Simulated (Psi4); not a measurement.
# C4H6 (Bicyclo[1.1.0]butane): MP2/cc-pVDZ, part 2 of 2

Psi4 1.11. Earlier steps stand in the parts before.

**3. The doublet cation at the same level**

calc.py reads:

```python
import psi4

psi4.set_memory('2200 MB')
psi4.set_num_threads(1)
psi4.core.set_output_file('psi4.out', False)

mol = psi4.geometry("""
1 2
C
C 1 1.489282
C 2 1.489277 1 98.33979
C 2 1.477562 3 60.26038 1 48.61164
H 1 1.086054 2 116.96331 4 106.90453
H 1 1.090876 5 114.49055 2 -146.17489
H 2 1.07762 4 129.71318 3 -119.37528
H 3 1.090878 2 119.06915 7 -132.74394
H 3 1.086054 8 114.49021 2 -145.41238
H 4 1.077629 2 129.72603 7 -0.00017
symmetry c1
""")

psi4.set_options({
    'basis': 'cc-pVDZ',
    'reference': 'uhf',
    'puream': True,
    'e_convergence': 1e-09,
    'd_convergence': 1e-08,
    'scf_type': 'pk',
    'num_frozen_docc': 4,
    'mp2_type': 'conv',
    'maxiter': 100,
})

E, wfn = psi4.energy("mp2", return_wfn=True)
print(f'total energy {E:.8f} hartree = {E * 27.211386:.5f} eV')
```

Command:

```
$ python calc.py
```

psi4.out:

```text
=> Loading Basis Set <=

    Name: CC-PVDZ
    Role: ORBITAL
    Keyword: BASIS

         ---------------------------------------------------------
                                   SCF
                              UHF Reference
                        1 Threads,   2098 MiB Core
         ---------------------------------------------------------

  ==> Geometry <==

    Molecular point group: c1
    Full point group: C1

    Geometry (in Angstrom), charge = 1, multiplicity = 2:

       Center              X                  Y                   Z               Mass
    ------------   -----------------  -----------------  -----------------  -----------------
         C            0.239309776705     0.581298981498    -0.986984519145    12.000000000000
         C            0.239309776705     0.581298981498     0.502297480855    12.000000000000
         C            0.239309776705    -0.892229360882     0.718307218904    12.000000000000
         C           -0.723217852465    -0.266939262929    -0.230656752109    12.000000000000
         H           -0.161865104398     1.462250964758    -1.479422950706     1.007825032230
         H            1.064245913027     0.103198318617    -1.516994495012     1.007825032230
         H            0.058903925841     1.385177604331     1.196918062991     1.007825032230
         H            1.064241455342    -1.485989441929     0.322136166682     1.007825032230
         H           -0.161849768564    -1.251671803618     1.661379559987     1.007825032230
         H           -1.800706891631    -0.253798196341    -0.219301379461     1.007825032230

  Running in c1 symmetry.

  Rotational constants: A =      0.58640  B =      0.31406  C =      0.28408 [cm^-1]
  Rotational constants: A =  17579.88870  B =   9415.21608  C =   8516.46734 [MHz]
  Nuclear repulsion =  116.967319342672866

  Charge       = 1
  Multiplicity = 2
  Electrons    = 29
  Nalpha       = 15
  Nbeta        = 14

  ==> Algorithm <==

  SCF Algorithm Type is PK.
  DIIS enabled.
  MOM disabled.
  Fractional occupation disabled.
  Guess Type is SAD.
  Energy threshold   = 1.00e-09
  Density threshold  = 1.00e-08
  Integral threshold = 1.00e-12

  ==> Primary Basis <==

  Basis Set: CC-PVDZ
    Blend: CC-PVDZ
    Number of shells: 42
    Number of basis functions: 86
    Number of Cartesian functions: 90
    Spherical Harmonics?: true
    Max angular momentum: 2

  ==> Integral Setup <==

  Using in-core PK algorithm.
   Calculation information:
      Number of atoms:                  10
      Number of AO shells:              42
      Number of primitives:            118
      Number of atomic orbitals:        90
      Number of basis functions:        86

      Integral cutoff                 1.00e-12
      Number of threads:                 1

  Performing in-core PK
  Using 13998822 doubles for integral storage.
  We computed 408007 shell quartets total.
  Whereas there are 408156 unique shell quartets.

  ==> DiskJK: Disk-Based J/K Matrices <==

    J tasked:                  Yes
    K tasked:                  Yes
    wK tasked:                  No
    Memory [MiB]:             1573
    Schwarz Cutoff:          1E-12

  Minimum eigenvalue in the overlap matrix is 2.7385525811E-03.
  Reciprocal condition number of the overlap matrix is 4.3945370565E-04.
    Using symmetric orthogonalization.

  ==> Pre-Iterations <==

  SCF Guess: Superposition of Atomic Densities via on-the-fly atomic UHF (no occupation information).

   -------------------------
    Irrep   Nso     Nmo
   -------------------------
     A         86      86
   -------------------------
    Total      86      86
   -------------------------

  ==> Iterations <==

                        Total Energy        Delta E     RMS |[F,P]|

   @UHF iter SAD:  -154.88559344170258   -1.54886e+02   0.00000e+00
   @UHF iter   1:  -154.50648635422073    3.79107e-01   3.20356e-03 DIIS/ADIIS
   @UHF iter   2:  -154.56989433299330   -6.34080e-02   1.03347e-03 DIIS/ADIIS
   @UHF iter   3:  -154.57909725837348   -9.20293e-03   5.05522e-04 DIIS/ADIIS
   @UHF iter   4:  -154.58177691394062   -2.67966e-03   2.28708e-04 DIIS/ADIIS
   @UHF iter   5:  -154.58284025659540   -1.06334e-03   1.04446e-04 DIIS/ADIIS
   @UHF iter   6:  -154.58302633970297   -1.86083e-04   5.08270e-05 DIIS
   @UHF iter   7:  -154.58306718864492   -4.08489e-05   2.13910e-05 DIIS
   @UHF iter   8:  -154.58307530053946   -8.11189e-06   8.45453e-06 DIIS
   @UHF iter   9:  -154.58307653792895   -1.23739e-06   3.30316e-06 DIIS
   @UHF iter  10:  -154.58307672691853   -1.88990e-07   1.24347e-06 DIIS
   @UHF iter  11:  -154.58307675513910   -2.82206e-08   3.87245e-07 DIIS
   @UHF iter  12:  -154.58307675783951   -2.70040e-09   7.44378e-08 DIIS
   @UHF iter  13:  -154.58307675791787   -7.83587e-11   1.95152e-08 DIIS
   @UHF iter  14:  -154.58307675792213   -4.26326e-12   6.29931e-09 DIIS
  Energy and wave function converged.

  ==> Post-Iterations <==

   @Spin Contamination Metric:   3.946146685E-02
   @S^2 Expected:                7.500000000E-01
   @S^2 Observed:                7.894614668E-01
   @S   Expected:                5.000000000E-01
   @S   Observed:                5.000000000E-01

    Orbital Energies [Eh]
    ---------------------

    Alpha Occupied:

       1A    -11.557080     2A    -11.556251     3A    -11.492040
       4A    -11.491999     5A     -1.534262     6A     -1.190453
       7A     -1.084901     8A     -1.059353     9A     -0.959519
      10A     -0.857082    11A     -0.846412    12A     -0.759403
      13A     -0.741250    14A     -0.703983    15A     -0.681331

    Alpha Virtual:

      16A     -0.015388    17A     -0.011504    18A      0.017464
      19A      0.032115    20A      0.037267    21A      0.081599
      22A      0.098915    23A      0.111598    24A      0.149346
      25A      0.149362    26A      0.184503    27A      0.327159
      28A      0.363197    29A      0.408279    30A      0.408413
      31A      0.438249    32A      0.496422    33A      0.534419
      34A      0.536415    35A      0.542456    36A      0.576565
      37A      0.607731    38A      0.632503    39A      0.636051
      40A      0.670181    41A      0.680024    42A      0.680072
      43A      0.729463    44A      0.748990    45A      1.008210
      46A      1.035290    47A      1.051170    48A      1.073857
      49A      1.144187    50A      1.233764    51A      1.245330
      52A      1.257094    53A      1.296280    54A      1.374936
      55A      1.411881    56A      1.499839    57A      1.543990
      58A      1.573625    59A      1.602052    60A      1.639323
      61A      1.649976    62A      1.664289    63A      1.707844
      64A      1.714312    65A      1.736186    66A      1.807542
      67A      1.876782    68A      1.886514    69A      1.961654
      70A      1.994377    71A      1.998868    72A      2.077806
      73A      2.131037    74A      2.167135    75A      2.192541
      76A      2.214283    77A      2.290135    78A      2.327359
      79A      2.385645    80A      2.453956    81A      2.501469
      82A      2.660510    83A      2.729173    84A      2.760986
      85A      2.898025    86A      2.972021

    Beta Occupied:

       1A    -11.541469     2A    -11.541054     3A    -11.496604
       4A    -11.496559     5A     -1.489269     6A     -1.192011
       7A     -1.031158     8A     -1.017075     9A     -0.950286
      10A     -0.828795    11A     -0.816401    12A     -0.755481
      13A     -0.710532    14A     -0.705397

    Beta Virtual:

      15A     -0.247861    16A     -0.004167    17A      0.021445
      18A      0.037057    19A      0.039867    20A      0.058360
      21A      0.085729    22A      0.100391    23A      0.112082
      24A      0.160262    25A      0.161056    26A      0.189561
      27A      0.335994    28A      0.372131    29A      0.409145
      30A      0.453761    31A      0.481660    32A      0.512094
      33A      0.554217    34A      0.560826    35A      0.586124
      36A      0.605195    37A      0.606122    38A      0.637641
      39A      0.638688    40A      0.683513    41A      0.683757
      42A      0.687469    43A      0.734037    44A      0.767634
      45A      1.007196    46A      1.035951    47A      1.064399
      48A      1.079129    49A      1.160997    50A      1.234818
      51A      1.263265    52A      1.283381    53A      1.300695
      54A      1.394233    55A      1.431336    56A      1.506619
      57A      1.555080    58A      1.577601    59A      1.611976
      60A      1.652361    61A      1.653634    62A      1.672817
      63A      1.720479    64A      1.720639    65A      1.745721
      66A      1.823029    67A      1.881445    68A      1.906936
      69A      1.960861    70A      1.998229    71A      2.007133
      72A      2.088853    73A      2.136182    74A      2.171391
      75A      2.206769    76A      2.234658    77A      2.299767
      78A      2.330544    79A      2.391939    80A      2.458868
      81A      2.505242    82A      2.665928    83A      2.728927
      84A      2.770505    85A      2.905596    86A      2.978480

    Final Occupation by Irrep:
              A
    DOCC [    14 ]
    SOCC [     1 ]
    NA   [    15 ]
    NB   [    14 ]

  @UHF Final Energy:  -154.58307675792213

   => Energetics <=

    Nuclear Repulsion Energy =            116.9673193426728659
    One-Electron Energy =                -431.0133813659372208
    Two-Electron Energy =                 159.4629852653422404
    Total Energy =                       -154.5830767579221288

  UHF NO Occupations:
  HONO-2 :   13  A 1.9982775
  HONO-1 :   14  A 1.9865291
  HONO-0 :   15  A 1.0000000
  LUNO+0 :   16  A 0.0134709
  LUNO+1 :   17  A 0.0017225
  LUNO+2 :   18  A 0.0016003
  LUNO+3 :   19  A 0.0011873

Computation Completed

Properties will be evaluated at   0.000000,   0.000000,   0.000000 [a0]

Properties computed using the SCF density matrix

 Multipole Moments:

 ------------------------------------------------------------------------------------
     Multipole            Electronic (a.u.)      Nuclear  (a.u.)        Total (a.u.)
 ------------------------------------------------------------------------------------

 L = 1.  Multiply by 2.5417464519 to convert [e a0] to [Debye]
 Dipole X            :         -0.2643010            0.0590320           -0.2052690
 Dipole Y            :          0.1716334           -0.0382793            0.1333542
 Dipole Z            :          0.1483115           -0.0330786            0.1152328
 Magnitude           :                                                    0.2705500

 ------------------------------------------------------------------------------------

	total time  =          2 seconds =       0.03 minutes
 MINTS: Wrapper to libmints.

   Calculation information:
      Number of threads:                 1
      Number of atoms:                  10
      Number of AO shells:              42
      Number of SO shells:              42
      Number of primitives:            118
      Number of atomic orbitals:        90
      Number of basis functions:        86

      Number of irreps:                  1
      Integral cutoff                 1.00e-12
      Number of functions per irrep: [  86 ]

 OEINTS: Overlap, kinetic, potential, dipole, and quadrupole integrals
         stored in file 35.

      Computing two-electron integrals...done
      Computed 6760899 non-zero two-electron integrals.
        Stored in file 33.

  Module OCC Options:
  ----------------------------------------------------------------------------
  ACTIVE                        => (empty)
  BASIS_RELATIVISTIC            => (empty)
  BENCH                         => (empty)
  CACHELEVEL                    => (empty)
  CCL_ENERGY                    => (empty)
  CC_MAXITER                    => (empty)
  CC_TYPE                       => (empty)
  CEPA_OS_SCALE                 => (empty)
  CEPA_SOS_SCALE                => (empty)
  CEPA_SS_SCALE                 => (empty)
  CEPA_TYPE                     => (empty)
  CI_TYPE                       => (empty)
  CUBEPROP_BASIS_FUNCTIONS      => (empty)
  CUBEPROP_FILEPATH             => (empty)
  CUBEPROP_ISOCONTOUR_THRESHOLD => (empty)
  CUBEPROP_ORBITALS             => (empty)
  CUBEPROP_TASKS                => (empty)
  CUBIC_BASIS_TOLERANCE         => (empty)
  CUBIC_BLOCK_MAX_POINTS        => (empty)
  CUBIC_GRID_OVERAGE            => (empty)
  CUBIC_GRID_SPACING            => (empty)
  CUTOFF                        => (empty)
  DDX                           => (empty)
  DEBUG                         => (empty)
  DERTYPE                       => (empty)
  DF_BASIS_CC                   => (empty)
  DIE_IF_NOT_CONVERGED          => (empty)
  DIIS_MAX_VECS                 => (empty)
  DIIS_MIN_VECS                 => (empty)
  DKH_ORDER                     => (empty)
  DOCC                          => (empty)
  DO_DIIS                       => (empty)
  DO_LEVEL_SHIFT                => (empty)
  DO_SCS                        => (empty)
  DO_SOS                        => (empty)
  E3_SCALE                      => (empty)
  EA_POLES                      => (empty)
  EKT_EA                        => (empty)
  EKT_IP                        => (empty)
  EP_EA_POLES                   => (empty)
  EP_IP_POLES                   => (empty)
  EP_MAXITER                    => (empty)
  EXTERNAL_POTENTIAL_SYMMETRY   => (empty)
  E_CONVERGENCE                 => 1e-09           !
  FREEZE_CORE                   => (empty)
  FREEZE_CORE_POLICY            => (empty)
  FROZEN_DOCC                   => (empty)
  FROZEN_UOCC                   => (empty)
  INTEGRAL_PACKAGE              => (empty)
  IP_POLES                      => (empty)
  LEVEL_SHIFT                   => (empty)
  LITERAL_CFOUR                 => (empty)
  LS_THC_BASIS_TOLERANCE        => (empty)
  LS_THC_DF                     => (empty)
  LS_THC_PRUNING_SCHEME         => (empty)
  LS_THC_RADIAL_POINTS          => (empty)
  LS_THC_SPHERICAL_POINTS       => (empty)
  LS_THC_S_EPSILON              => (empty)
  LS_THC_WEIGHTS_TOLERANCE      => (empty)
  MAT_NUM_COLUMN_PRINT          => (empty)
  MAX_MOGRAD_CONVERGENCE        => (empty)
  MAX_RADIAL_MOMENT             => (empty)
  MBIS_D_CONVERGENCE            => (empty)
  MBIS_MAXITER                  => (empty)
  MBIS_PRUNING_SCHEME           => (empty)
  MBIS_RADIAL_POINTS            => (empty)
  MBIS_SPHERICAL_POINTS         => (empty)
  MOGRAD_DAMPING                => (empty)
  MOLDEN_WITH_VIRTUAL           => (empty)
  MO_MAXITER                    => (empty)
  MO_READ                       => (empty)
  MO_STEP_MAX                   => (empty)
  MO_WRITE                      => (empty)
  MP2_OS_SCALE                  => (empty)
  MP2_SOS_SCALE                 => (empty)
  MP2_SOS_SCALE2                => (empty)
  MP2_SS_SCALE                  => (empty)
  MP2_TYPE                      => CONV            !
  MP_TYPE                       => (empty)
  NAT_ORBS                      => (empty)
  NUM_FROZEN_DOCC               => 4               !
  NUM_FROZEN_UOCC               => (empty)
  NUM_GPUS                      => (empty)
  OCC_ORBS_PRINT                => (empty)
  OEPROP                        => (empty)
  OPT_METHOD                    => (empty)
  ORBITAL_OPTIMIZER_PACKAGE     => (empty)
  ORB_OPT                       => FALSE           !
  ORB_RESP_SOLVER               => (empty)
  ORTH_TYPE                     => (empty)
  OS_SCALE                      => (empty)
  PARENT_SYMMETRY               => (empty)
  PCG_BETA_TYPE                 => (empty)
  PCG_CONVERGENCE               => (empty)
  PCG_MAXITER                   => (empty)
  PCM                           => (empty)
  PE                            => (empty)
  PRINT                         => (empty)
  PRINT_NOONS                   => (empty)
  PROPERTIES                    => (empty)
  PROPERTIES_ORIGIN             => (empty)
  PUREAM                        => TRUE            !
  QC_MODULE                     => (empty)
  RAS1                          => (empty)
  RAS2                          => (empty)
  RAS3                          => (empty)
  RAS4                          => (empty)
  RELATIVISTIC                  => (empty)
  RELAXED                       => (empty)
  REMP_A                        => (empty)
  RESTRICTED_DOCC               => (empty)
  RESTRICTED_UOCC               => (empty)
  RMS_MOGRAD_CONVERGENCE        => (empty)
  R_CONVERGENCE                 => (empty)
  SCF_TYPE                      => PK              !
  SCREENING                     => (empty)
  SCS_TYPE                      => (empty)
  SOCC                          => (empty)
  SOS_TYPE                      => (empty)
  SPIN_SCALE_TYPE               => NONE            !
  SS_SCALE                      => (empty)
  SYMMETRIZE                    => (empty)
  TPDM_ABCD_TYPE                => (empty)
  WFN                           => (empty)
  WFN_TYPE                      => OMP2            !
  WRITER_FILE_LABEL             => (empty)
  ZORA_BASIS_TOLERANCE          => (empty)
  ZORA_NR_DEBUG                 => (empty)
  ZORA_PRUNING_SCHEME           => (empty)
  ZORA_RADIAL_POINTS            => (empty)
  ZORA_SPHERICAL_POINTS         => (empty)

 ==============================================================================
 ==============================================================================
 ==============================================================================

                             MP2

 ==============================================================================
 ==============================================================================
 ==============================================================================

	MO spaces per irreps...

	IRREP   FC   AOCC  BOCC  AVIR    BVIR  FV
	==========================================
	   A     4    11    10    71     72     0
	==========================================

	Computing MP2 energy using SCF MOs (Canonical MP2)...
	==============================================================================
	Nuclear Repulsion Energy (a.u.)    :   116.96731934267287
	SCF Energy (a.u.)                  :  -154.58307675792213
	REF Energy (a.u.)                  :  -154.58307675792213
	Alpha-Alpha Contribution (a.u.)    :    -0.06670884345974
	Alpha-Beta Contribution (a.u.)     :    -0.38152038729591
	Beta-Beta Contribution (a.u.)      :    -0.05635820755434
	Scaled_SS Correlation Energy (a.u.):    -0.04102235033803
	Scaled_OS Correlation Energy (a.u.):    -0.45782446475509
	SCS-MP2 Total Energy (a.u.)        :  -155.08192357301527
	SOS-MP2 Total Energy (a.u.)        :  -155.07905326140681
	SCSN-MP2 Total Energy (a.u.)       :  -154.79967476770690
	SCS-MP2-VDW Total Energy (a.u.)    :  -155.13295637916795
	SOS-PI-MP2 Total Energy (a.u.)     :  -155.11720530013639
	MP2 Correlation Energy (a.u.)      :    -0.50458743830999
	MP2 Total Energy (a.u.)            :  -155.08766419623211
	==============================================================================

	total time  =          1 seconds =       0.02 minutes
```

On the terminal:

```text
total energy -155.08766420 hartree = -4220.15029 eV
```

It took 5.4 s on 1 thread of Intel Xeon 6975P-C (Granite Rapids), shared host; peak memory 0.41 GiB.

**4. Outcome**

What follows sums up all 2 parts.

Level: MP2/cc-pVDZ, 4 core orbitals frozen.

| quantity | value |
| --- | --- |
| singlet C4H6: total energy | -155.43294 Eh |
| singlet C4H6: HOMO energy (Hartree–Fock orbitals) | -9.66 eV |
| singlet C4H6: LUMO energy (Hartree–Fock orbitals) | 5.26 eV |
| singlet C4H6: HOMO–LUMO gap (Hartree–Fock orbitals) | 14.92 eV |
| singlet C4H6: correlation energy (4 core orbitals frozen) | -549.4 mEh |
| doublet cation: total energy | -155.08766 Eh |
| doublet cation: HOMO energy (Hartree–Fock orbitals) (highest over α and β) | -18.54 eV |
| doublet cation: LUMO energy (Hartree–Fock orbitals) (lowest over α and β) | -6.74 eV |
| doublet cation: correlation energy (4 core orbitals frozen) | -504.6 mEh |
| doublet cation: ⟨S²⟩ of the reference determinant | 0.789 |
| vertical ionisation energy (to the doublet cation) | 9.396 eV |

The vertical ionisation energy comes to 9.40 eV (217 kcal/mol).
